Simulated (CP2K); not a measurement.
# B3LYP/6-31G(d) (spherical functions) run of C2H8N2 (SMILES CN(C)N)

What is the energy change on altering one bond length of C2H8N2 at B3LYP/6-31G* (spherical functions)? 

The calculation is run with CP2K 2026.2.

### Step 1. The system as given

C2H8N2: 12 atoms, total charge 0, spin state singlet. SMILES: `CN(C)N`. Geometry: relaxed at PBE0-D4/def2-TZVP. This is a higher conformer, about 14 kJ/mol above the lowest found by a separate search.

Bond lengths: C1–N2 1.445 Å, N2–C3 1.445 Å, N2–N4 1.451 Å, C1–H5 1.093 Å, C1–H6 1.103 Å, C1–H7 1.091 Å, C3–H8 1.091 Å, C3–H9 1.093 Å, C3–H10 1.102 Å, N4–H11 1.018 Å, N4–H12 1.018 Å. Some angles: C1–N2–C3 110.4°, C1–N2–N4 106.9°, C3–N2–N4 106.9°, N2–C1–H5 109.8°, N2–C1–H6 112.4°, N2–C1–H7 109.0°, N2–C3–H8 108.9°, N2–C3–H9 109.8°, N2–C3–H10 112.4°, N2–N4–H11 105.1°.

### Step 2. The energy at B3LYP/6-31G(d) (spherical functions)

The input, molecule.xyz:

```xyz
12

C     -0.549700     1.026070    -0.590450
N      0.254390    -0.153100    -0.366640
C      0.946400    -0.058140     0.898070
N     -0.661470    -1.274130    -0.262710
H     -1.058670     0.950230    -1.555230
H     -1.310520     1.170400     0.194300
H      0.103620     1.899360    -0.624140
H      1.610560     0.807290     0.874430
H      1.561150    -0.949160     1.052020
H      0.253000     0.037910     1.749780
H     -1.081640    -1.360410    -1.185440
H     -0.067120    -2.096310    -0.183980
```

The input, job.inp:

```
&GLOBAL
  PROJECT_NAME job
  RUN_TYPE ENERGY
  PRINT_LEVEL MEDIUM
&END GLOBAL

&FORCE_EVAL
  METHOD QS
  &DFT
    BASIS_SET_FILE_NAME ./6_31gs.basis
    POTENTIAL_FILE_NAME POTENTIAL
    CHARGE 0
    MULTIPLICITY 1
    ! Quickstep
    &QS
      METHOD GAPW
      EPS_DEFAULT 1.0E-10
    &END QS
    &MGRID
      CUTOFF 280
      REL_CUTOFF 50
      NGRIDS 4
    &END MGRID
    &POISSON
      PERIODIC NONE
      POISSON_SOLVER MULTIPOLE
    &END POISSON
    &SCF
      SCF_GUESS ATOMIC
      EPS_SCF 1.0E-07
      MAX_SCF 100
      ADDED_MOS 3
      &DIAGONALIZATION
        ALGORITHM STANDARD
      &END DIAGONALIZATION
      &MIXING
        METHOD DIRECT_P_MIXING
        ALPHA 0.4
      &END MIXING
    &END SCF
    &XC
      &XC_FUNCTIONAL
        &HYB_GGA_XC_B3LYP
        &END HYB_GGA_XC_B3LYP
      &END XC_FUNCTIONAL
      ! exact exchange
      &HF
        FRACTION 0.2
        &SCREENING
          EPS_SCHWARZ 1.0E-10
          SCREEN_ON_INITIAL_P F
        &END SCREENING
        &INTERACTION_POTENTIAL
          POTENTIAL_TYPE COULOMB
        &END INTERACTION_POTENTIAL
        &MEMORY
          MAX_MEMORY 1050
        &END MEMORY
      &END HF
    &END XC
    &PRINT
      &MOMENTS
        PERIODIC F
        REFERENCE COM
        MAX_MOMENT 1
      &END MOMENTS
      &MO ON
        ENERGIES T
        OCCUPATION_NUMBERS T
        NDIGITS 6
        &EACH
          QS_SCF 0
        &END EACH
        ADD_LAST NUMERIC
      &END MO
      &LOWDIN ON
      &END LOWDIN
      &HIRSHFELD OFF
      &END HIRSHFELD
    &END PRINT
  &END DFT
  ! atoms, cell and kinds
  &SUBSYS
    ! box in angstrom
    &CELL
      ABC [angstrom] 9.9 11 10.3
      PERIODIC NONE
    &END CELL
    &TOPOLOGY
      COORD_FILE_NAME molecule.xyz
      COORD_FILE_FORMAT XYZ
      &CENTER_COORDINATES
      &END CENTER_COORDINATES
    &END TOPOLOGY
    &KIND C
      BASIS_SET 6-31Gs
      POTENTIAL ALL
      LEBEDEV_GRID 194
      RADIAL_GRID 100
    &END KIND
    &KIND N
      BASIS_SET 6-31Gs
      POTENTIAL ALL
      LEBEDEV_GRID 194
      RADIAL_GRID 100
    &END KIND
    &KIND H
      BASIS_SET 6-31Gs
      POTENTIAL ALL
      LEBEDEV_GRID 194
      RADIAL_GRID 100
    &END KIND
  &END SUBSYS
&END FORCE_EVAL
```

Command:

```sh
$ OMP_NUM_THREADS=1 cp2k.psmp -i job.inp > job.out 2>&1
```

The log of the run:

```text
CP2K| version string:                                       CP2K version 2026.2
[...]
 GLOBAL| Method name                                                        CP2K
[...]
 GLOBAL| Run type                                                         ENERGY
[...]
 DFT| Spin restricted Kohn-Sham (RKS) calculation                            RKS
 DFT| Multiplicity                                                             1
[...]
 DFT| Charge                                                                   0
[...]
 FUNCTIONAL| HYB_GGA_XC_B3LYP:
[...]
 QS| Method:                                                                GAPW
[...]
 QS| Density cutoff [a.u.]:                                                140.0
[...]
 QS| Relative density cutoff [a.u.]:                                        25.0
[...]
                             - Atoms:                                         12
[...]
                             - Spherical basis functions:                     72
[...]
 Number of electrons:                                                         34
[...]
     1 P_Mix/Diag. 0.40E+00    2.8     0.47616825      -191.2266724019 -1.91E+02
[...]
    15 DIIS/Diag.  0.11E-06    1.2     0.00000006      -190.4719931320 -3.69E-13
  *** SCF run converged in    15 steps ***
[...]
  Overlap energy of the core charge distribution:               0.00000496105797
  Self energy of the core charge distribution:               -165.10843839542676
  Core Hamiltonian energy:                                    -25.00710392819984
  Hartree energy:                                              60.83497615399374
  Exchange-correlation energy:                                 -9.70227236428920
  Hartree-Fock Exchange energy:                                -5.28945948581549
[...]
                     Mulliken Population Analysis
 #  Atom  Element  Kind  Atomic population                           Net charge
       1     C        1          6.284959                             -0.284959
       2     N        2          7.279606                             -0.279606
       3     C        1          6.284743                             -0.284743
       4     N        2          7.588945                             -0.588945
       5     H        3          0.860969                              0.139031
       6     H        3          0.870523                              0.129477
       7     H        3          0.852227                              0.147773
       8     H        3          0.851981                              0.148019
       9     H        3          0.860862                              0.139138
      10     H        3          0.870411                              0.129589
      11     H        3          0.697228                              0.302772
      12     H        3          0.697546                              0.302454
[...]
  Dipole moment [Debye]
    X=  0.3717619E+00 Y= -0.1557762E+00 Z= -0.4931052E+00  Total=      0.6368877
 ENERGY| Total FORCE_EVAL ( QS ) energy [hartree]           -190.471993131976745
[...]
```

Run time: 21 s. Hardware: 1 thread of Arm Neoverse V2, shared host; peak memory 0.64 GiB.

### Step 3. The distorted shape

The input, run.inp:

```
&GLOBAL
    PROJECT run
    RUN_TYPE ENERGY
    PRINT_LEVEL MEDIUM
&END GLOBAL

&FORCE_EVAL
    METHOD Quickstep
    &DFT
        BASIS_SET_FILE_NAME ./6_31gs.basis
        POTENTIAL_FILE_NAME POTENTIAL
        CHARGE 0
        MULTIPLICITY 1
        &QS
            METHOD GAPW
            EPS_DEFAULT 1.0E-10
        &END QS
        &MGRID
            CUTOFF 280
            REL_CUTOFF 50
            NGRIDS 4
        &END MGRID
        &POISSON
            PERIODIC NONE
            POISSON_SOLVER MULTIPOLE
        &END POISSON
        &SCF
            SCF_GUESS ATOMIC
            EPS_SCF 1.0E-07
            MAX_SCF 80
            ADDED_MOS 10
            &DIAGONALIZATION
                ALGORITHM STANDARD
            &END DIAGONALIZATION
            &MIXING
                METHOD DIRECT_P_MIXING
                ALPHA 0.4
            &END MIXING
        &END SCF
        &XC
            &XC_FUNCTIONAL
                &HYB_GGA_XC_B3LYP
                &END HYB_GGA_XC_B3LYP
            &END XC_FUNCTIONAL
            &HF
                FRACTION 0.2
                &SCREENING
                    EPS_SCHWARZ 1.0E-10
                    SCREEN_ON_INITIAL_P F
                &END SCREENING
                &INTERACTION_POTENTIAL
                    POTENTIAL_TYPE COULOMB
                &END INTERACTION_POTENTIAL
                &MEMORY
                    MAX_MEMORY 1050
                &END MEMORY
            &END HF
        &END XC
        &PRINT
            &MOMENTS
                PERIODIC F
                REFERENCE COM
                MAX_MOMENT 1
            &END MOMENTS
            &MO ON
                ENERGIES T
                OCCUPATION_NUMBERS T
                NDIGITS 6
                &EACH
                    QS_SCF 0
                &END EACH
                ADD_LAST NUMERIC
            &END MO
            &LOWDIN ON
            &END LOWDIN
            &HIRSHFELD OFF
            &END HIRSHFELD
        &END PRINT
    &END DFT
    &SUBSYS
        &CELL
            ABC [angstrom] 10.3 11 11.5
            PERIODIC NONE
        &END CELL
        &COORD
            C      0.061083     1.117081     0.567322
            N      0.865173    -0.062089     0.791132
            C      1.557183     0.032871     2.055842
            N     -0.050687    -1.183119     0.895062
            H     -1.058670     0.950230    -1.555230
            H     -0.699737     1.261411     1.352072
            H      0.714403     1.990371     0.533632
            H      2.221343     0.898301     2.032202
            H      2.171933    -0.858149     2.209792
            H      0.863783     0.128921     2.907552
            H     -0.470857    -1.269399    -0.027668
            H      0.543663    -2.005299     0.973792
        &END COORD
        &TOPOLOGY
            &CENTER_COORDINATES
            &END CENTER_COORDINATES
        &END TOPOLOGY
        &KIND C
            BASIS_SET 6-31Gs
            POTENTIAL ALL
            LEBEDEV_GRID 194
            RADIAL_GRID 100
        &END KIND
        &KIND N
            BASIS_SET 6-31Gs
            POTENTIAL ALL
            LEBEDEV_GRID 194
            RADIAL_GRID 100
        &END KIND
        &KIND H
            BASIS_SET 6-31Gs
            POTENTIAL ALL
            LEBEDEV_GRID 194
            RADIAL_GRID 100
        &END KIND
    &END SUBSYS
&END FORCE_EVAL
```

Command:

```sh
$ OMP_NUM_THREADS=1 cp2k.psmp -i run.inp -o run.out
```

The log of the run:

```text
CP2K| version string:                                       CP2K version 2026.2
[...]
 GLOBAL| Method name                                                        CP2K
[...]
 GLOBAL| Run type                                                         ENERGY
[...]
 DFT| Spin restricted Kohn-Sham (RKS) calculation                            RKS
 DFT| Multiplicity                                                             1
[...]
 DFT| Charge                                                                   0
[...]
 FUNCTIONAL| HYB_GGA_XC_B3LYP:
[...]
 QS| Method:                                                                GAPW
[...]
 QS| Density cutoff [a.u.]:                                                140.0
[...]
 QS| Relative density cutoff [a.u.]:                                        25.0
[...]
                             - Atoms:                                         12
[...]
                             - Spherical basis functions:                     72
[...]
 Number of electrons:                                                         34
[...]
     1 P_Mix/Diag. 0.40E+00    2.9     0.47412303      -190.9676300158 -1.91E+02
[...]
    19 DIIS/Diag.  0.30E-06    1.4     0.00000008      -190.3056889709  2.84E-14
  *** SCF run converged in    19 steps ***
[...]
  Overlap energy of the core charge distribution:               0.00000415811674
  Self energy of the core charge distribution:               -165.10843839542676
  Core Hamiltonian energy:                                    -25.40929747921487
  Hartree energy:                                              61.21882897182265
  Exchange-correlation energy:                                 -9.54164070302597
  Hartree-Fock Exchange energy:                                -5.23535611827403
[...]
                     Mulliken Population Analysis
 #  Atom  Element  Kind  Atomic population                           Net charge
       1     C        1          6.132154                             -0.132154
       2     N        2          7.254278                             -0.254278
       3     C        1          6.299978                             -0.299978
       4     N        2          7.581919                             -0.581919
       5     H        3          1.147806                             -0.147806
       6     H        3          0.840738                              0.159262
       7     H        3          0.843730                              0.156270
       8     H        3          0.836893                              0.163107
       9     H        3          0.842822                              0.157178
      10     H        3          0.850482                              0.149518
      11     H        3          0.676577                              0.323423
      12     H        3          0.692622                              0.307378
[...]
  Dipole moment [Debye]
    X=  0.1739574E+01 Y= -0.7381413E+00 Z=  0.1817817E+01  Total=      2.6221043
 ENERGY| Total FORCE_EVAL ( QS ) energy [hartree]           -190.305688970869568
[...]
```

Run time: 29 s. Hardware: 1 thread of Arm Neoverse V2, shared host; peak memory 0.73 GiB.

### Step 4. What came out

At B3LYP/6-31G* (spherical functions):

```
                                                         quantity          value
                                        first shape: total energy  -190.47199 Eh
                                       first shape: dipole moment         0.64 D
                                         first shape: HOMO energy       -5.01 eV
                                         first shape: LUMO energy        2.12 eV
                                       first shape: HOMO–LUMO gap        7.13 eV
                                    distorted shape: total energy  -190.30569 Eh
                                   distorted shape: dipole moment         2.62 D
                                     distorted shape: HOMO energy       -5.58 eV
                                     distorted shape: LUMO energy       -2.61 eV
                                   distorted shape: HOMO–LUMO gap        2.97 eV
energy change with the C1–H5 bond stretched from 1.093 to 2.406 Å       4.525 eV
```

What this shows: One bond (distorted shape) is far stretched, which a spin-restricted single reference describes badly; a broken-symmetry solution may lie lower. With the C1–H5 bond stretched from 1.093 to 2.406 Å the energy rises by 4.53 eV (437 kJ/mol). The first shape isn't relaxed at this level, so the change isn't measured from a minimum. A restricted reference can't describe the breaking bond well at this length.
